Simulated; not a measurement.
bcc Mo was calculated with LDA (plane waves, PAW).

Run with plane-wave cutoff 520 eV, 28×28×28 k mesh, Fermi–Dirac smearing of 0.088 eV, no spin polarisation, scalar-relativistic PAW data made under PBE.

Computed at the level's own relaxed cell.

Hill averages of the elastic tensor: K = 292.1 GPa, G = 125.4 GPa. Volume 15.061 Å³/atom, mean atomic mass 95.940 u.

### Question
Work out the density, the sound velocities of a polycrystal and the elastic Debye temperature, and Pugh's ratio at this level.

### Answer
ρ = 1.66054 × 95.940/15.061 = 10.578 g/cm³. v_l = √[(K + 4G/3)/ρ] = 6.589 km/s and v_t = √(G/ρ) = 3.443 km/s. The mean follows from 3/v_m³ = 1/v_l³ + 2/v_t³: v_m = 3.852 km/s. Θ_D = (ħ/k_B) v_m (6π²/V)^(1/3) = 76.38 K Å s/km × 3.852 × 1.5783 Å⁻¹ = 464 K, counting all atoms of the cell. K/G = 2.33, to be set beside Pugh's rough bound of 1.75 between brittle and ductile metals.

Note: shear constants of such metals converge slowly with the k mesh.
